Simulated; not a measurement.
Computed with frozen-core CCSD(T)/cc-pVDZ // B3LYP-D3(BJ)/def2-TZVP.

Input:
```yaml
crystal:
  periodic: [false, false, false]
  atoms:
    - { symbol: C, position_ang: [-1.270889, -0.137409, -0.163847] }
    - { symbol: C, position_ang: [0.111708, -0.25642, 0.44365] }
    - { symbol: C, position_ang: [1.151402, 0.816584, 0.273202] }
    - { symbol: C, position_ang: [1.35516, -0.262869, -0.402009] }
    - { symbol: H, position_ang: [-1.240304, 0.445553, -1.086594] }
    - { symbol: H, position_ang: [-1.685063, -1.12201, -0.398531] }
    - { symbol: H, position_ang: [-1.96372, 0.354228, 0.524873] }
    - { symbol: H, position_ang: [0.126194, -0.833293, 1.370264] }
    - { symbol: H, position_ang: [1.459729, 1.811796, 0.541405] }
    - { symbol: H, position_ang: [1.955783, -0.81616, -1.102413] }
basis:
  gaussian: { orbitals: cc-pVDZ }
correlation:
  method: ccsd_t
```

Output:

```
Functional definition: HF
784 factors; integrals over basis functions are off by at most 1.3e-3 eV
mean field evaluation 1: about -4212.0303 eV, gradient 2.7e1 eV
mean field evaluation 2: about -4212.0328 eV, gradient 2.7e1 eV
mean field evaluation 4: about -4214.2911 eV, gradient 3.1e0 eV
mean field evaluation 8: about -4214.3211 eV, gradient 2.6e-2 eV
mean field evaluation 16: about -4214.3186 eV, gradient 5.1e-1 eV
mean field -4214.32115060 eV, -154.8734457152 hartree, gradient 1.5e-6 eV, S^2 0.000000; 0 other end points of the search recorded, 0 dependent functions left out
4 core orbitals not correlated
reference -4214.32115060 eV, -154.8734457152 hartree; 11, 11 occupied and 71, 71 virtual orbitals, 784 factors
second order -14.78957357 eV of doubles, -0.00000000 eV of singles
cycle   1  -15.42180819 eV  change   -6.3e-1 eV  update   8.0e-2
cycle   2  -15.85909460 eV  change   -4.4e-1 eV  update   2.6e-2
cycle   3  -15.92294527 eV  change   -6.4e-2 eV  update   9.5e-3
cycle   4  -15.92637575 eV  change   -3.4e-3 eV  update   3.0e-3
cycle   5  -15.92787727 eV  change   -1.5e-3 eV  update   8.4e-4
cycle   6  -15.92780230 eV  change    7.5e-5 eV  update   2.4e-4
cycle   7  -15.92776989 eV  change    3.2e-5 eV  update   5.6e-5
cycle   8  -15.92777420 eV  change   -4.3e-6 eV  update   1.8e-5
perturbative correction -0.57295355 eV, -0.0210556546 hartree
Total energy: -4230.82187835 eV, -155.4798362753 hartree
```
